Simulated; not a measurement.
I need a single point in a Gaussian basis of C₅H₈, SMILES C1C[C@H]2C[C@@H]12. Use the program's Python interface. Use: LC-wPBE, def2-SVP basis, multiplicity 1.

Input file `c5h8.xyz`:
```text
13

C    -0.95840   -0.56120   -0.59590
C    -1.01160    0.68050    0.31980
C     0.46850    0.71630    0.31490
C     1.36580   -0.42980    0.66210
C     0.51990   -0.48510   -0.57110
H    -1.37450   -1.47000   -0.14900
H    -1.41300   -0.41500   -1.58120
H    -1.49710    1.55250   -0.13040
H    -1.45890    0.49820    1.30230
H     0.87310    1.64620   -0.06140
H     1.09200   -1.05990    1.50060
H     2.43460   -0.29600    0.54270
H     0.95970   -0.37680   -1.55340
```

Script `c5h8_energy.py`:
```python
"""Single point of C5H8."""

from pathlib import Path

import dft as az

config = {
    "basis": "def2-SVP",
    "xc": "lc_wpbe",
}

c5h8 = az.Crystal.molecule_from_extxyz("c5h8.xyz")

calc = c5h8.calculation()
calc = calc.basis(gaussian=config["basis"]).functional(config["xc"])
calc = calc.orbitals()
print(calc.to_yaml())
out = calc.run(threads=1, backend="cpu", runs_dir="out")
r = out.report

print("reference energy %16.6f eV" % r["reference_energy_ev"])
print("total energy     %16.6f eV" % r["free_energy_ev"])
print("occupied orbitals outside the frozen core (up, down):", r["n_occupied"], " frozen:", r["n_frozen"], " virtual:", r["n_virtual"])

state = r["mean_field"]["state"]
print(f"mean field: {state['energy']['hartree']:.7f} Ha, <S^2> = {abs(state['spin_squared']):.4f}, stability: {state.get('stability', {}).get('kind')}")

lines = Path(r["orbitals_path"]).read_text().splitlines()
field_of = lambda key: [line.split("=")[1].strip() for line in lines if line.startswith(key)]
orbitals = [(27.211386 * float(e), s, float(n)) for e, s, n in zip(field_of("Ene="), field_of("Spin="), field_of("Occup="))]
homo = max(e for e, _, n in orbitals if n > 0.5)
lumo = min(e for e, _, n in orbitals if n < 0.5)
print(f"HOMO {homo:.3f} eV, LUMO {lumo:.3f} eV, gap {lumo - homo:.3f} eV")
```

```console
$ python c5h8_energy.py
crystal:
  periodic: [false, false, false]
  atoms:
    - { symbol: C, position_ang: [-0.9584, -0.5612, -0.5959] }
    - { symbol: C, position_ang: [-1.0116, 0.6805, 0.3198] }
    - { symbol: C, position_ang: [0.4685, 0.7163, 0.3149] }
    - { symbol: C, position_ang: [1.3658, -0.4298, 0.6621] }
    - { symbol: C, position_ang: [0.5199, -0.4851, -0.5711] }
    - { symbol: H, position_ang: [-1.3745, -1.47, -0.149] }
    - { symbol: H, position_ang: [-1.413, -0.415, -1.5812] }
    - { symbol: H, position_ang: [-1.4971, 1.5525, -0.1304] }
    - { symbol: H, position_ang: [-1.4589, 0.4982, 1.3023] }
    - { symbol: H, position_ang: [0.8731, 1.6462, -0.0614] }
    - { symbol: H, position_ang: [1.092, -1.0599, 1.5006] }
    - { symbol: H, position_ang: [2.4346, -0.296, 0.5427] }
    - { symbol: H, position_ang: [0.9597, -0.3768, -1.5534] }
basis:
  gaussian:
    orbitals: def2-SVP
hamiltonian:
  xc: lc_wpbe
output:
  orbitals: {}

reference energy     -5306.297643 eV
total energy         -5306.297643 eV
occupied orbitals outside the frozen core (up, down): [19, 19]  frozen: 0  virtual: [91, 91]
mean field: -195.0028416 Ha, <S^2> = 0.0000, stability: minimum
HOMO -9.441 eV, LUMO 3.929 eV, gap 13.371 eV
```

Total energies depend on the basis set; only differences at equal settings carry meaning. The geometry is a force-field or estimated start, not a minimum of this method, and the basis set is short of its limit. Levels such as HOMO and LUMO are orbital energies: with these approximate functionals they aren't the ionisation energy and electron affinity, and their gap isn't the fundamental gap. The whole script took 3.9 s on 1 thread of Arm Neoverse V1, on a shared host, peak memory 0.23 GiB.
